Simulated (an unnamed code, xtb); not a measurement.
PBE-D3(BJ) against CCSD(T) for CH3, multiplicity 2. Each level is taken at its own relaxed geometries (xtb for GFN2-xTB; the unnamed code for the rest; where no basis is named, def2-TZVP; correlated levels with the program's default frozen cores; DFT functionals carry a dispersion term only where D3 is named; B3LYP without a tag has the VWN-RPA local term).

The structure compared is the lowest at CCSD(T) among those that both levels reach and that pass the checks made (modes over 15 cm⁻¹, clear bonding, no singlet with degenerate open orbitals and, where defined, T1 under 0.022 for singlets or 0.03 for open shells and <S²> within 0.1 of the pure value). Its geometry at PBE-D3(BJ):

```xyz
4

C      0.0000     0.0000     0.0001
H      1.0644    -0.2205     0.0088
H     -0.7230    -0.8116    -0.0113
H     -0.3413     1.0320     0.0025
```
Charge 0, spin multiplicity 2.

```csv
quantity,GFN2-xTB,B3LYP/6-31G*,HF,PBE-D3(BJ),PBE0-D3(BJ),MP2/6-31G*,MP2,CCSD(T)
mean C–H bond (Å),1.067,1.083,1.072,1.087,1.080,1.079,1.076,(withheld)
highest mode (cm⁻¹),3245,3318,3409,3231,3311,3407,3366,(withheld)
harmonic zero-point energy (kcal/mol),18.35,18.72,19.30,18.24,18.70,19.15,18.98,(withheld)
```

Q: Estimate the withheld CCSD(T) values from the levels shown.

A: 
- mean C–H bond (Å), CCSD(T): 1.081
- highest mode (cm⁻¹), CCSD(T): 3298
- harmonic zero-point energy (kcal/mol), CCSD(T): 18.65

PBE-D3(BJ) − CCSD(T): mean C–H bond (Å) +0.006; highest mode (cm⁻¹) -67; harmonic zero-point energy (kcal/mol) -0.41.

The ab initio and DFT runs are unrestricted. Only some starts were tried; other isomers or loose complexes may lie lower. Modes are matched by rank, not by symmetry. 

CCSD(T) is a level with limits of its own, so these are differences from it and not errors. Differences are taken before rounding.
Like structures have the same bonds, angles within 12° and torsions within 30°; open shells and d-metal species must also agree within 0.045 Å and 12 % in the top mode, and such a diatomic may not be both longer by over 0.015 Å and stiffer by over 3 % at one level, to screen out the grossest mismatches of electronic state.
GFN2-xTB: This xTB method has no spin polarisation; the multiplicity only sets the occupations.
Bonds are judged by distance (1.2 times the sum of covalent radii, 1.32 for bridging hydrogen, 1.5 where pieces are held stiffly; atoms across a flat four-ring of two O, N, S or halogen bridges, and doubly bridged s-block atoms, are not joined).
